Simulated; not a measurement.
Chalcopyrite CdSnP2, treated with PBEsol-D3(BJ) (plane waves, PAW).

Run with plane-wave cutoff 520 eV, 8×8×8 k mesh, Fermi–Dirac smearing 0.01 eV, scalar-relativistic PAW data made under PBE.

Shape and atoms are relaxed at each volume.

Pressure at four volumes; x = ln(V/24.319 Å³). One pressure is withheld.

| V (Å³/atom) | x | P (GPa) |
|---|---|---|
| 23.346 | -0.0408 | 3.15 |
| 24.319 | 0.0000 | -0.01 |
| 24.806 | 0.0198 | -1.34 |
| 25.292 | 0.0392 | ? |

**Question.** Pass a parabola P(x) through the three rows shown, estimate the bulk modulus and its pressure derivative near zero pressure, and predict the withheld pressure.

**Answer.** Slopes between the rows: (-0.01 − (3.15))/(0.0000 − (-0.0408)) = -77.45 and (-1.34 − (-0.01))/(0.0198 − (0.0000)) = -67.17 GPa. Their difference over the span 0.0606 is c = 10.28/0.0606 = 169.6 GPa, so P(x) = 3.15 + (-77.45)(x − (-0.0408)) + 169.6 (x − (-0.0408))(x − (0.0000)). At the middle row B = −dP/dx = −[-77.45 + 169.6 × 0.0408] = 70.5 GPa, and B′ = dB/dP = 2c/B = 4.8. At x = 0.0392 the parabola gives -2.51 GPa; the run gives -2.53 GPa. The Birch–Murnaghan fit to the energies at all volumes has B0 = 70.4 GPa and B′ = 4.6.

Note: the relaxation could not lower the start's symmetry, so the cell can be a saddle point above a distorted one; the bulk modulus comes from volumes at which shape and atoms were relaxed.

Spin–orbit coupling is not included.
